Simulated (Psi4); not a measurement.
# SiH3OF (SMILES O[SiH2]F): DSD-PBEP86/aug-cc-pVDZ

Aim: the energy change on altering one bond length of SiH3OF at DSD-PBEP86/aug-cc-pVDZ, from 2 runs. 

The calculation is run with Psi4 1.11.

4 further runs of the same task are left out: 2 that didn't finish, 2 set aside as unsound or not needed.

### 1 The structure to begin with

The species is SiH3OF (6 atoms), meant as a singlet with charge 0. SMILES: `O[SiH2]F`. The shape is that of a PBE0-D4/def2-TZVP optimisation. This is one conformer, not always the lowest.

Bond lengths: O1–Si2 1.630 Å, Si2–F3 1.596 Å, O1–H4 0.958 Å, Si2–H5 1.474 Å, Si2–H6 1.482 Å. Angles: O1–Si2–F3 111.0°, O1–Si2–H5 106.4°, O1–Si2–H6 111.7°, F3–Si2–H5 108.2°, F3–Si2–H6 106.0°, Si2–O1–H4 119.1°, H5–Si2–H6 113.7°.

### 2 The energy at DSD-PBEP86/aug-cc-pVDZ

input.inp reads:

```
memory 1600 MB

molecule {
  0 1
  O
  Si 1 r2
  F 2 r3 1 a3
  H 1 r4 2 a4 3 d4
  H 2 r5 3 a5 1 d5
  H 2 r6 5 a6 1 d6

  r2 = 1.6296
  r3 = 1.596141
  a3 = 110.95229
  r4 = 0.957974
  a4 = 119.10642
  d4 = 71.76687
  r5 = 1.474171
  a5 = 108.21269
  d5 = -116.31986
  r6 = 1.481683
  a6 = 113.7168
  d6 = -123.2902
  symmetry c1
  no_reorient
  no_com
}

set basis aug-cc-pVDZ
set reference rks
set puream true
set e_convergence 1e-09
set d_convergence 1e-08
set scf_type pk
set dft_radial_points 99
set dft_spherical_points 590
set num_frozen_docc 7

E, wfn = energy('dsd-pbep86', return_wfn=True)
```

Run with:

```
$ psi4 -n 1 input.inp input.out
```

input.out, shortened:

```text
[...]
  Running in c1 symmetry.
[...]
  Nuclear repulsion =  119.528419464574654
[...]
  Multiplicity = 1
[...]
  Nalpha       = 17
  Nbeta        = 17
[...]
    Number of basis functions: 100
[...]
   @RKS iter   1:  -465.51988419327591   -6.14437e-01   5.78091e-03 DIIS/ADIIS
[...]
   @RKS iter  10:  -465.64398988769295   -2.01794e-11   7.24923e-09 DIIS
[...]
    Orbital Energies [Eh]
    ---------------------
    Doubly Occupied:
       1A    -67.928816     2A    -25.739907     3A    -20.091795
       4A     -5.905308     5A     -4.097560     6A     -4.095976
       7A     -4.094554     8A     -1.460372     9A     -1.256312
      10A     -0.730859    11A     -0.654351    12A     -0.599421
      13A     -0.599056    14A     -0.552209    15A     -0.503183
      16A     -0.477237    17A     -0.431431
[...]
  @RKS Final Energy:  -465.64398988769295
   => Energetics <=
    Nuclear Repulsion Energy =            119.5284194645746538
    One-Electron Energy =                -883.5816397160269844
    Two-Electron Energy =                 310.1072337635701501
    DFT Exchange-Correlation Energy =     -11.6980033998107817
    Empirical Dispersion Energy =           0.0000000000000000
    VV10 Nonlocal Energy =                  0.0000000000000000
    Total Energy =                       -465.6439898876929533
[...]
 Multipole Moments:
 ------------------------------------------------------------------------------------
     Multipole            Electronic (a.u.)      Nuclear  (a.u.)        Total (a.u.)
 ------------------------------------------------------------------------------------
 L = 1.  Multiply by 2.5417464519 to convert [e a0] to [Debye]
 Dipole X            :          0.1777551           -0.6869914           -0.5092363
 Dipole Y            :         -2.7983814            3.1610464            0.3626650
 Dipole Z            :          0.9220297           -1.1391600           -0.2171303
 Magnitude           :                                                    0.6618104
[...]
```

Wall time 23 s (1 thread of Intel Xeon Platinum 8375C at 2.90GHz (Ice Lake), shared host); peak memory 0.8 GiB.

### 3 The distorted shape, same level

job.inp reads:

```
memory 1.6 GB

molecule geom {
  0 1
  O     -1.038240    -0.239180    -1.081274
  Si     0.378300    -0.009300     0.123900
  F      0.180800    -0.922800     1.417800
  H     -1.898940     0.120220    -0.862774
  H      1.595600    -0.458500    -0.575800
  H      0.455100     1.385600     0.617600
  units angstrom
  symmetry c1
  no_reorient
  no_com
}

set basis aug-cc-pVDZ
set reference rks
set puream true
set e_convergence 1e-09
set d_convergence 1e-08
set scf_type pk
set dft_radial_points 99
set dft_spherical_points 590
set num_frozen_docc 7

energy_value = energy("dsd-pbep86")
print_variables()
```

Run with:

```
$ psi4 job.inp job.out -n 1
```

job.out, shortened:

```text
[...]
  Running in c1 symmetry.
[...]
  Nuclear repulsion =  113.074264932953412
[...]
  Multiplicity = 1
[...]
  Nalpha       = 17
  Nbeta        = 17
[...]
    Number of basis functions: 100
[...]
   @RKS iter   1:  -465.49172952162513   -8.24005e-01   5.87114e-03 ADIIS/DIIS
[...]
   @RKS iter  11:  -465.62427608704064   -2.16005e-12   2.60713e-09 DIIS
[...]
    Orbital Energies [Eh]
    ---------------------
    Doubly Occupied:
       1A    -67.957619     2A    -25.754370     3A    -20.078381
       4A     -5.928312     5A     -4.120663     6A     -4.118604
       7A     -4.117989     8A     -1.473051     9A     -1.200292
      10A     -0.721852    11A     -0.627545    12A     -0.609263
      13A     -0.606752    14A     -0.551276    15A     -0.474992
      16A     -0.449728    17A     -0.433890
[...]
  @RKS Final Energy:  -465.62427608704064
   => Energetics <=
    Nuclear Repulsion Energy =            113.0742649329534117
    One-Electron Energy =                -870.6394824456845072
    Two-Electron Energy =                 303.6123796685672573
    DFT Exchange-Correlation Energy =     -11.6714382428767838
    Empirical Dispersion Energy =           0.0000000000000000
    VV10 Nonlocal Energy =                  0.0000000000000000
    Total Energy =                       -465.6242760870406414
[...]
 Multipole Moments:
 ------------------------------------------------------------------------------------
     Multipole            Electronic (a.u.)      Nuclear  (a.u.)        Total (a.u.)
 ------------------------------------------------------------------------------------
 L = 1.  Multiply by 2.5417464519 to convert [e a0] to [Debye]
 Dipole X            :          2.4284824           -2.3257993            0.1026831
 Dipole Y            :         18.2118598          -17.5773254            0.6345345
 Dipole Z            :         -9.3706056            9.4932924            0.1226868
 Magnitude           :                                                    0.6543927
[...]
```

It took 22 s on 1 thread of Intel Xeon Platinum 8375C at 2.90GHz (Ice Lake), shared host; peak memory 0.79 GiB.

### 4 What came out

Level: DSD-PBEP86/aug-cc-pVDZ, 7 core orbitals frozen.

| quantity | value |
| --- | --- |
| first shape: total energy | -465.91300 Eh |
| first shape: HOMO energy (SCF part's orbitals) | -11.74 eV |
| first shape: LUMO energy (SCF part's orbitals) | 0.56 eV |
| first shape: HOMO–LUMO gap (SCF part's orbitals) | 12.30 eV |
| distorted shape: total energy | -465.89844 Eh |
| distorted shape: HOMO energy (SCF part's orbitals) | -11.81 eV |
| distorted shape: LUMO energy (SCF part's orbitals) | 0.63 eV |
| distorted shape: HOMO–LUMO gap (SCF part's orbitals) | 12.44 eV |
| energy change with the O1–Si2 bond stretched from 1.630 to 1.874 Å | 0.396 eV |

**Reading.** With the O1–Si2 bond stretched from 1.630 to 1.874 Å the energy rises by 0.40 eV (38.2 kJ/mol). The first shape isn't relaxed at this level, so the change isn't measured from a minimum.
